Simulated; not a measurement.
Input file:

```yaml
crystal:
  periodic: [false, false, false]
  atoms:
    - {symbol: Zr, position_ang: [-0.000357, 0.000000, 0.306596]}
    - {symbol: N, position_ang: [0.003977, -0.000001, -1.672521]}
    - {symbol: H, position_ang: [-0.011471, 0.830703, -2.253332]}
    - {symbol: H, position_ang: [-0.011471, -0.830705, -2.253331]}
basis:
  gaussian: {orbitals: def2-mTZVP}
magnetization: {spin_polarized: false, initial_magnetization: 3}
correlation: {method: mp2, electrons: outside_noble_gas}
```

```sh
$ dft run in.yaml --threads 1 --pin off --events-out ev --progress --plain --max-ram 2393MiB
```

Log:

```
616 factors; integrals over basis functions are off by at most 1.0e-3 eV
mean field evaluation 1: about -2773.8951 eV, gradient 4.1e1 eV
mean field evaluation 2: about -2773.9520 eV, gradient 4.1e1 eV
mean field evaluation 4: about -2778.4465 eV, gradient 2.3e0 eV
mean field evaluation 8: about -2778.5133 eV, gradient 4.4e-1 eV
mean field evaluation 16: about -2778.5174 eV, gradient 1.5e-6 eV
mean field evaluation 32: about -2777.0372 eV, gradient 8.4e0 eV
mean field evaluation 64: about -2778.5174 eV, gradient 1.9e-6 eV
mean field evaluation 96: about -2778.5174 eV, gradient 1.1e-3 eV
mean field evaluation 128: about -2778.5077 eV, gradient 1.2e-1 eV
mean field evaluation 160: about -2778.4925 eV, gradient 6.8e-1 eV
mean field evaluation 192: about -2778.4485 eV, gradient 1.5e0 eV
mean field evaluation 224: about -2778.5149 eV, gradient 1.5e-1 eV
mean field evaluation 256: about -2777.5738 eV, gradient 4.0e0 eV
mean field evaluation 288: about -2778.1419 eV, gradient 2.8e-3 eV
mean field evaluation 320: about -2777.3143 eV, gradient 3.4e0 eV
mean field evaluation 352: about -2778.5159 eV, gradient 4.2e-2 eV
mean field evaluation 384: about -2778.5154 eV, gradient 3.2e-2 eV
mean field -2778.51736455 eV, -102.1086298007 hartree, gradient 4.2e-8 eV, S^2 3.750000; 19 other end points of the search recorded, 0 dependent functions left out
mean field evaluation 416: about -2778.5741 eV, gradient 4.5e-2 eV
mean field evaluation 448: about -2778.5577 eV, gradient 5.9e-1 eV
mean field evaluation 480: about -2778.5735 eV, gradient 3.5e-2 eV
mean field evaluation 512: about -2778.5415 eV, gradient 2.4e-1 eV
mean field evaluation 544: about -2778.5752 eV, gradient 7.8e-2 eV
mean field evaluation 576: about -2778.5737 eV, gradient 2.5e-2 eV
mean field evaluation 608: about -2778.2202 eV, gradient 3.1e-1 eV
mean field evaluation 640: about -2773.8660 eV, gradient 2.9e1 eV
mean field evaluation 672: about -2777.6210 eV, gradient 4.7e-1 eV
5 core orbitals not correlated: weight in the atoms' cores, before any rotation towards them, 0.977 or more for the frozen orbitals, at most 0.019 for the correlated occupied ones
reference -2778.51736455 eV, -102.1086298007 hartree; 7, 4 occupied and 46, 49 virtual orbitals, 616 factors
second order -5.73052756 eV of doubles, -0.00816104 eV of singles
Total energy: -2784.25605316 eV, -102.3195227170 hartree
```

Ran on 1 thread of Arm Neoverse V1, shared host: 11 s wall, 0.17 GiB peak host memory.
